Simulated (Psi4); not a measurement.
# UCAM-B3LYP/heavy-aug-cc-pVDZ (sweep point 3) run of Si2H5O (SMILES O[SiH][SiH3])

What is the vertical ionisation energy of Si2H5O at UCAM-B3LYP/heavy-aug-cc-pVDZ (sweep point 3)? 

The calculation is run with Psi4 1.11.

### Step 1. The structure to begin with

The species is Si2H5O (8 atoms), meant as a doublet with charge 0. As SMILES, `O[SiH][SiH3]`. The coordinates come from a PBE0-D4/def2-TZVP relaxation. This is one conformer, not always the lowest.

Bond lengths: O1–Si2 1.657 Å, Si2–Si3 2.344 Å, O1–H4 0.959 Å, Si2–H5 1.490 Å, Si3–H6 1.488 Å, Si3–H7 1.491 Å, Si3–H8 1.489 Å. Angles: O1–Si2–Si3 114.2°, O1–Si2–H5 104.7°, Si3–Si2–H5 113.1°, Si2–O1–H4 116.9°, Si2–Si3–H6 108.0°, Si2–Si3–H7 114.5°, Si2–Si3–H8 108.6°, H6–Si3–H7 108.9°, H6–Si3–H8 108.7°, H7–Si3–H8 108.0°.

### Step 2. The energy at UCAM-B3LYP/heavy-aug-cc-pVDZ (sweep point 3)

input.in

```
memory 1600 mb

molecule system {
  0 2
  O     -0.929000     0.938400    -1.717100
  Si     0.090400     1.134000    -0.425000
  Si     0.314200    -0.774200     0.917600
  H     -1.805900     0.598400    -1.530300
  H      1.378700     1.582300    -1.024400
  H      1.190000    -0.426800     2.069000
  H      0.883900    -1.960400     0.216700
  H     -1.030200    -1.148700     1.437600
  units angstrom
  symmetry c1
}

set basis heavy-aug-cc-pVDZ
set reference uks
set puream true
set scf_type pk
set dft_radial_points 99
set dft_spherical_points 590
set maxiter 100

e, wfn = energy("cam-b3lyp", return_wfn=True)
```

On the command line:

```sh
$ psi4 -i input.in -o input.out -n 1
```

input.out (excerpt; [...] marks lines left out):

```text
[...]
  Running in c1 symmetry.
[...]
  Nuclear repulsion =  142.948479423165793
[...]
  Multiplicity = 2
[...]
  Nalpha       = 21
  Nbeta        = 20
[...]
    Number of basis functions: 102
[...]
   @UKS iter   1:  -657.01290016511189   -5.21561e-01   6.23761e-03 DIIS/ADIIS
[...]
   @UKS iter   8:  -657.18138878885770   -2.08003e-07   7.78287e-07 DIIS
[...]
   @S^2 Observed:                7.533304113E-01
[...]
    Orbital Energies [Eh]
    ---------------------
    Alpha Occupied:
       1A    -66.243123     2A    -66.214839     3A    -19.241148
       4A     -5.387380     5A     -5.364435     6A     -3.748845
       7A     -3.746402     8A     -3.743835     9A     -3.723280
      10A     -3.722861    11A     -3.722656    12A     -1.105334
      13A     -0.660486    14A     -0.618023    15A     -0.514027
      16A     -0.466036    17A     -0.444239    18A     -0.419162
      19A     -0.415273    20A     -0.359699    21A     -0.252988
    Alpha Virtual:
      22A      0.004499    23A      0.022329    24A      0.036731
      25A      0.045112    26A      0.049184    27A      0.055678
[...]
  @UKS Final Energy:  -657.18138878885770
   => Energetics <=
    Nuclear Repulsion Energy =            142.9484794231657929
    One-Electron Energy =               -1193.2375261681481788
    Two-Electron Energy =                 432.4728513556327130
    DFT Exchange-Correlation Energy =     -39.3651933995080228
    Empirical Dispersion Energy =           0.0000000000000000
    VV10 Nonlocal Energy =                  0.0000000000000000
    Total Energy =                       -657.1813887888578165
[...]
 Multipole Moments:
 ------------------------------------------------------------------------------------
     Multipole            Electronic (a.u.)      Nuclear  (a.u.)        Total (a.u.)
 ------------------------------------------------------------------------------------
 L = 1.  Multiply by 2.5417464519 to convert [e a0] to [Debye]
 Dipole X            :         -1.1150995            0.7618317           -0.3532678
 Dipole Y            :          2.5079105           -2.7165735           -0.2086631
 Dipole Z            :         -1.6375444            1.8672778            0.2297333
 Magnitude           :                                                    0.4702295
[...]
```

Run time: 29 s. Hardware: 1 thread of Intel Xeon 6975P-C (Granite Rapids), shared host; peak memory 0.92 GiB.

### Step 3. The singlet cation at the same level

calc.dat

```
memory 1600 mb

molecule system {
  1 1
  O     -0.929000     0.938400    -1.717100
  Si     0.090400     1.134000    -0.425000
  Si     0.314200    -0.774200     0.917600
  H     -1.805900     0.598400    -1.530300
  H      1.378700     1.582300    -1.024400
  H      1.190000    -0.426800     2.069000
  H      0.883900    -1.960400     0.216700
  H     -1.030200    -1.148700     1.437600
  symmetry c1
}

set reference rks
set puream true
set scf_type pk
set dft_radial_points 99
set dft_spherical_points 590

energy_value = energy('cam-b3lyp/heavy-aug-cc-pVDZ')
print_variables()
```

On the command line:

```sh
$ psi4 -i calc.dat -o calc.out -n 1
```

calc.out (excerpt; [...] marks lines left out):

```text
[...]
  Running in c1 symmetry.
[...]
  Nuclear repulsion =  142.948479423165793
[...]
  Multiplicity = 1
[...]
  Nalpha       = 20
  Nbeta        = 20
[...]
    Number of basis functions: 102
[...]
   @RKS iter   1:  -656.73355111029457   -2.42212e-01   5.94752e-03 ADIIS/DIIS
[...]
   @RKS iter   8:  -656.89408028365938   -5.41743e-07   9.19155e-07 DIIS
[...]
    Orbital Energies [Eh]
    ---------------------
    Doubly Occupied:
       1A    -66.528483     2A    -66.422071     3A    -19.481704
       4A     -5.668147     5A     -5.571414     6A     -4.031887
       7A     -4.025867     8A     -4.022621     9A     -3.932130
      10A     -3.928706    11A     -3.928573    12A     -1.333609
      13A     -0.885270    14A     -0.824137    15A     -0.732136
      16A     -0.691436    17A     -0.661088    18A     -0.608263
      19A     -0.599453    20A     -0.577235
[...]
  @RKS Final Energy:  -656.89408028365938
   => Energetics <=
    Nuclear Repulsion Energy =            142.9484794231657929
    One-Electron Energy =               -1183.7444221933308199
    Two-Electron Energy =                 423.0834453723641104
    DFT Exchange-Correlation Energy =     -39.1815828858583473
    Empirical Dispersion Energy =           0.0000000000000000
    VV10 Nonlocal Energy =                  0.0000000000000000
    Total Energy =                       -656.8940802836592638
[...]
 Multipole Moments:
 ------------------------------------------------------------------------------------
     Multipole            Electronic (a.u.)      Nuclear  (a.u.)        Total (a.u.)
 ------------------------------------------------------------------------------------
 L = 1.  Multiply by 2.5417464519 to convert [e a0] to [Debye]
 Dipole X            :         -0.9485336            0.7618317           -0.1867018
 Dipole Y            :          3.2011775           -2.7165735            0.4846040
 Dipole Z            :         -1.4579633            1.8672778            0.4093144
 Magnitude           :                                                    0.6612389
[...]
```

Run time: 23 s. Hardware: 1 thread of Intel Xeon 6975P-C (Granite Rapids), shared host; peak memory 0.92 GiB.

### Step 4. Results

At UCAM-B3LYP/heavy-aug-cc-pVDZ (sweep point 3):

```
                                          quantity          value
                      doublet Si2H5O: total energy  -657.18139 Eh
                     doublet Si2H5O: dipole moment         1.20 D
doublet Si2H5O: HOMO energy (highest over α and β)       -6.88 eV
 doublet Si2H5O: LUMO energy (lowest over α and β)       -1.45 eV
                              doublet Si2H5O: ⟨S²⟩          0.753
                      singlet cation: total energy  -656.89408 Eh
                       singlet cation: HOMO energy      -15.71 eV
                       singlet cation: LUMO energy       -8.68 eV
                     singlet cation: HOMO–LUMO gap        7.03 eV
vertical ionisation energy (to the singlet cation)       7.818 eV
```

In words: The vertical ionisation energy comes to 7.82 eV (754 kJ/mol). Only the singlet of the ionised species was computed; a triplet could lie lower.
